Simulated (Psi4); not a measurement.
**BH2O (SMILES [BH]O): UB3LYP/def2-SVP (sweep point 5)**

Aim: the vertical doublet–quartet gap of BH2O at UB3LYP/def2-SVP (sweep point 5), from 2 runs. Input form: a Python script.

Program for the calculation: Psi4 1.11.

4 further runs of the same task are left out: 4 set aside as unsound or not needed.

## (1) Starting point

BH2O: 4 atoms, total charge 0, spin state doublet. As SMILES, `[BH]O`. Geometry: relaxed at PBE0-D4/def2-TZVP.

Bond lengths: B1–O2 1.333 Å, B1–H3 1.201 Å, O2–H4 0.961 Å. Angles: B1–O2–H4 114.6°, O2–B1–H3 121.0°.

## (2) A single-point energy at UB3LYP/def2-SVP (sweep point 5)

File bh2o.py:

```python
import psi4

psi4.set_memory(1600000000)
psi4.set_num_threads(1)
psi4.set_output_file('psi4.out', False)

molecule = psi4.geometry("""
0 2
B     -0.01152733    -0.91746203     0.73378065
O      0.22620022     1.02895587    -0.84773114
H     -2.01104654    -1.95095325     1.02101903
H      1.90125345     1.72569790    -0.94542998
units bohr
symmetry c1
""")

psi4.set_options({
    'basis': 'def2-SVP',
    'reference': 'uks',
    'puream': True,
    'scf_type': 'pk',
    'dft_radial_points': 75,
    'dft_spherical_points': 302,
    'maxiter': 150,
})

E = psi4.energy("b3lyp", molecule=molecule)
print(f'total energy {E:.8f} hartree = {E * 27.211386:.5f} eV')
```

On the command line:

```bash
python bh2o.py
```

psi4.out:

```text
[...]
  Running in c1 symmetry.
[...]
  Nuclear repulsion =   25.941696505943401
[...]
  Multiplicity = 2
[...]
  Nalpha       = 8
  Nbeta        = 7
[...]
    Number of basis functions: 38
[...]
   @UKS iter   1:  -101.02996973806560   -3.42415e-01   1.51379e-02 DIIS/ADIIS
[...]
   @UKS iter   8:  -101.16255274148206   -1.13130e-08   7.82861e-07 DIIS
[...]
   @S^2 Observed:                7.514285297E-01
[...]
    Orbital Energies [Eh]
    ---------------------
    Alpha Occupied:
       1A    -19.181892     2A     -6.798809     3A     -1.044341
       4A     -0.593623     5A     -0.438614     6A     -0.412499
       7A     -0.390655     8A     -0.191278
    Alpha Virtual:
       9A     -0.020767    10A      0.041456    11A      0.161739
      12A      0.184217    13A      0.221768    14A      0.284716
      15A      0.306593    16A      0.512224    17A      0.543489
      18A      0.681382    19A      0.916222    20A      0.928945
      21A      0.945676    22A      0.968634    23A      1.094135
      24A      1.126286    25A      1.247155    26A      1.353382
[...]
  @UKS Final Energy:  -101.16255274148206
   => Energetics <=
    Nuclear Repulsion Energy =             25.9416965059434013
    One-Electron Energy =                -188.5889546196420952
    Two-Electron Energy =                  72.2919003251545575
    DFT Exchange-Correlation Energy =     -10.8071949529379303
    Empirical Dispersion Energy =           0.0000000000000000
    VV10 Nonlocal Energy =                  0.0000000000000000
    Total Energy =                       -101.1625527414820596
[...]
 Multipole Moments:
 ------------------------------------------------------------------------------------
     Multipole            Electronic (a.u.)      Nuclear  (a.u.)        Total (a.u.)
 ------------------------------------------------------------------------------------
 L = 1.  Multiply by 2.5417464519 to convert [e a0] to [Debye]
 Dipole X            :          0.5637950           -0.1051617            0.4586334
 Dipole Y            :          0.1408110            0.2503438            0.3911548
 Dipole Z            :          0.0468930           -0.2436892           -0.1967962
 Magnitude           :                                                    0.6340941
[...]
```

On the terminal:

```text
total energy -101.16255274 hartree = -2752.77327 eV
```

It took 3.6 s on 1 thread of Intel Xeon Platinum 8488C (Sapphire Rapids), shared host; peak memory 0.29 GiB.

## (3) The quartet

File calc.py:

```python
import psi4

psi4.set_memory(1600000000)
psi4.set_num_threads(1)
psi4.core.set_output_file('bh2o.out', False)

m = psi4.geometry("""
0 4
B     -0.01152733    -0.91746203     0.73378065
O      0.22620022     1.02895587    -0.84773114
H     -2.01104654    -1.95095325     1.02101903
H      1.90125345     1.72569790    -0.94542998
units bohr
symmetry c1
""")

psi4.set_options({
    'basis': 'def2-SVP',
    'reference': 'uks',
    'puream': True,
    'scf_type': 'pk',
    'dft_radial_points': 75,
    'dft_spherical_points': 302,
    'maxiter': 150,
})

result, w = psi4.energy("b3lyp", return_wfn=True)
print('E =', round(result, 9))
for k, v in sorted(psi4.core.scalar_variables().items()):
    print(f'{k:45s} {v:18.10f}')
```

On the command line:

```bash
python calc.py
```

bh2o.out:

```text
[...]
  Running in c1 symmetry.
[...]
  Nuclear repulsion =   25.941696505943401
[...]
  Multiplicity = 4
[...]
  Nalpha       = 9
  Nbeta        = 6
[...]
    Number of basis functions: 38
[...]
   @UKS iter   1:  -100.70744854740022   -1.98935e-02   1.62303e-02 ADIIS/DIIS
[...]
   @UKS iter  18:  -100.88112343441918   -6.13052e-09   6.30879e-07 DIIS
[...]
   @S^2 Observed:                3.753578097E+00
[...]
    Orbital Energies [Eh]
    ---------------------
    Alpha Occupied:
       1A    -19.260474     2A     -6.774504     3A     -1.120574
       4A     -0.653781     5A     -0.499865     6A     -0.490106
       7A     -0.469427     8A     -0.192695     9A     -0.118727
    Alpha Virtual:
      10A      0.013367    11A      0.139892    12A      0.162378
      13A      0.215239    14A      0.286240    15A      0.290683
      16A      0.479599    17A      0.508454    18A      0.638970
      19A      0.861147    20A      0.873995    21A      0.915542
      22A      0.935386    23A      1.066426    24A      1.081310
      25A      1.207638    26A      1.314671    27A      1.425212
[...]
  @UKS Final Energy:  -100.88112343441918
   => Energetics <=
    Nuclear Repulsion Energy =             25.9416965059434013
    One-Electron Energy =                -187.7877083410057537
    Two-Electron Energy =                  71.7436809780987090
    DFT Exchange-Correlation Energy =     -10.7787925774555493
    Empirical Dispersion Energy =           0.0000000000000000
    VV10 Nonlocal Energy =                  0.0000000000000000
    Total Energy =                       -100.8811234344191803
[...]
 Multipole Moments:
 ------------------------------------------------------------------------------------
     Multipole            Electronic (a.u.)      Nuclear  (a.u.)        Total (a.u.)
 ------------------------------------------------------------------------------------
 L = 1.  Multiply by 2.5417464519 to convert [e a0] to [Debye]
 Dipole X            :          0.2978503           -0.1051617            0.1926887
 Dipole Y            :          0.5799768            0.2503438            0.8303206
 Dipole Z            :         -0.2560126           -0.2436892           -0.4997018
 Magnitude           :                                                    0.9880603
[...]
```

The script printed:

```text
E = -100.881123434
CURRENT ENERGY                                   -100.8811234344
CURRENT REFERENCE ENERGY                         -100.8811234344
DD SOLVATION ENERGY                                 0.0000000000
DFT FUNCTIONAL TOTAL ENERGY                      -100.8811234344
DFT TOTAL ENERGY                                 -100.8811234344
DFT VV10 ENERGY                                     0.0000000000
DFT XC ENERGY                                     -10.7787925775
GRID ELECTRONS ALPHA                                9.0000000244
GRID ELECTRONS BETA                                 6.0000000384
GRID ELECTRONS TOTAL                               15.0000000628
NUCLEAR REPULSION ENERGY                           25.9416965059
ONE-ELECTRON ENERGY                              -187.7877083410
PCM POLARIZATION ENERGY                             0.0000000000
PE ENERGY                                           0.0000000000
SCF ITERATION ENERGY                             -100.8811234344
SCF ITERATIONS                                     18.0000000000
SCF TOTAL ENERGY                                 -100.8811234344
TWO-ELECTRON ENERGY                                71.7436809781
XC GRID RADIAL POINTS                              75.0000000000
XC GRID SPHERICAL POINTS                          302.0000000000
XC GRID TOTAL POINTS                            87560.0000000000
```

It took 5.4 s on 1 thread of Intel Xeon Platinum 8488C (Sapphire Rapids), shared host; peak memory 0.29 GiB.

## (4) What came out

At UB3LYP/def2-SVP (sweep point 5):

| quantity | value |
| --- | --- |
| doublet: total energy | -101.16255 Eh |
| doublet: dipole moment | 1.61 D |
| doublet: HOMO energy (highest over α and β) | -5.20 eV |
| doublet: LUMO energy (lowest over α and β) | -1.35 eV |
| doublet: ⟨S²⟩ | 0.751 |
| quartet: total energy | -100.88112 Eh |
| quartet: dipole moment | 2.51 D |
| quartet: HOMO energy (highest over α and β) | -3.23 eV |
| quartet: ⟨S²⟩ | 3.754 |
| vertical energy of the quartet above the doublet | 7.658 eV |

At this shape the quartet lies 7.66 eV (177 kcal/mol) above the doublet.
